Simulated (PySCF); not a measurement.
P₂, charge +1, doublet, at a GFN2-xTB geometry (a state made from the parent by changing its charge; the spin is typed, not shown lowest). Base run: HF/6-31G* in PySCF.

Geometry (Å):
```xyz
2

P      0.0000     0.0000    -0.9849
P      0.0000     0.0000     0.9849
```
Charge +1, spin multiplicity 2.
Orbitals are unrestricted.
All else is at PySCF's defaults.
Base energy -681.03921 Eh.

The base run was repeated with changes; each row names its change, and settings that it needs were set with it.

| change | ΔE vs base (kcal/mol) | <S^2> | SCF cycles |
|---|---|---|---|
| base | 0.000 | 0.784 | 9 |
| charge = 1; multiplicity = 4; reference = restricted open-shell | 25.73 | 3.750 | 9 |
| charge = 1; multiplicity = 6 | 32.09 | 8.754 | 9 |
| charge = 2; multiplicity = 3 | 376.5 | 2.023 | 9 |
| charge = 3; multiplicity = 2 | 999.6 | 0.756 | 10 |
| charge = 2; multiplicity = 3; reference = restricted open-shell | 380.5 | 2.000 | 8 |
| reference = restricted open-shell | 5.56 | 0.750 | 8 |
| charge = 2; multiplicity = 1 | 443.6 | 0.000 | 8 |
| charge = 1; multiplicity = 4 | 39.63 | 3.773 | 13 |
| charge = 0; multiplicity = 1 | -234.8 | 0.000 | 7 |

Open shells are given as the SCF converged; they aren't shown to be the lowest states, and a large step between rows can be another state.

All states are at the same geometry, so the differences are vertical. Another spin state of an ion may lie lower. Anions depend strongly on diffuse functions, and one that lies above the neutral species isn't bound at this level. A row whose <S^2> is well above S(S+1) is a mixture of spin states.
